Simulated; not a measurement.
Reaction (substitution at a C–F bond): `N=C(CF)CF` + NH₃ → `N=C(CN)CF` + H–F

Program: an electronic-structure code. Geometries: PBE0-D4/def2-TZVP. ΔE: electronic, gas phase. CBS: MP2 limit from def2 TZ/QZ plus the TZ coupled-cluster correction, frozen cores. This one scheme is used for every species. DFT in def2-TZVPP. One conformer a species, not always the lowest.

`N=C(CF)CF`:

Cartesian coordinates in Å:
```
N -0.248 -0.762 -1.499
C -0.111 -0.170 -0.395
C -1.293 0.548 0.193
F -0.881 1.589 1.005
C 1.144 -0.153 0.432
F 2.118 -0.916 -0.164
H 0.612 -1.251 -1.748
H -1.923 0.941 -0.606
H -1.878 -0.144 0.809
H 0.947 -0.553 1.433
H 1.514 0.870 0.541
```

NH₃:

```xyz
4

N    -0.252    0.077   -0.099
H    -0.258   -0.876    0.243
H     0.464    0.132   -0.812
H     0.046    0.667    0.668
```

`N=C(CN)CF`:

Z-matrix (Å, degrees):
```
C
C 1 1.513
N 1 1.448 2 111.2
H 1 1.097 2 108.4 3 126.6
H 1 1.096 2 107.6 3 -119.8
N 2 1.262 1 124.8 3 6.0
C 2 1.502 1 117.0 3 -176.7
H 3 1.009 1 111.5 2 -150.9
H 3 1.011 1 111.4 2 88.8
H 6 1.025 2 108.1 1 2.0
F 7 1.385 2 111.6 1 35.3
H 7 1.096 2 109.7 1 -83.6
H 7 1.091 2 109.7 1 156.3
```

H–F:

```xyz
2

F    -0.149   -0.079    0.428
H     0.149    0.079   -0.428
```

Is it downhill or uphill in electronic energy at CCSD(T)/CBS, and by how much? (Best estimate.)

Computed: Downhill: ΔE = -0.20 eV.

What do these levels give: PBE0-D4, ωB97X-V, ωB97M-V, MP2/def2-TZVPP, SCS-MP2/def2-TZVPP, HF/def2-QZVPP? (Estimate.)

The calculation gave: PBE0-D4 -0.17, ωB97X-V -0.10, ωB97M-V -0.11, MP2/def2-TZVPP -0.26, SCS-MP2/def2-TZVPP -0.18, HF/def2-QZVPP 0.02 eV.

Largest T1 diagnostic among the species: 0.012.

In def2-TZVPP, CCSD(T) changes the Hartree–Fock value by −0.19 eV (the triples alone add −0.02 eV) and MP2 changes it by −0.27 eV. The D4 term adds −0.06 eV with B3LYP and −0.03 eV with PBE0; it sums over pairs of atoms, weighted by their polarisabilities, and B3LYP, whose exchange is more repulsive, gets the larger term. From PBE to PBE0 (25 % exact exchange), in def2-TZVPP and without D4, ΔE moves by −0.04 eV.

B3LYP here is the variant with VWN-RPA as its local correlation; programs differ in this.

Wall-clock times of runs on species here (2 to 13 atoms): B97M-V/def2-TZVPP single point (2 runs), 0.45 to 1.2 s each on 2 threads; wB97X-V/def2-TZVPP single point (4 runs), 0.4 to 8.5 s each on 2 to 4 threads; PBE0-D4/def2-TZVP vibrational analysis (2 runs), 1.2 to 7.5 s each on 2 threads; CCSD(T)/def2-QZVPP single point (2 runs), 0.75 to 10 s each on 2 threads; PBE0-D4/def2-TZVP relaxation (4 runs), 0.76 to 33 s each on 2 to 4 threads; CCSD(T)/def2-TZVPP single point (4 runs), 0.25 s to 4.5 min each on 2 to 4 threads. They ran on various AMD EPYC, Arm Neoverse and Intel Xeon processors (where recorded). Some hosts were shared, so the times are rough. The program was a development build.
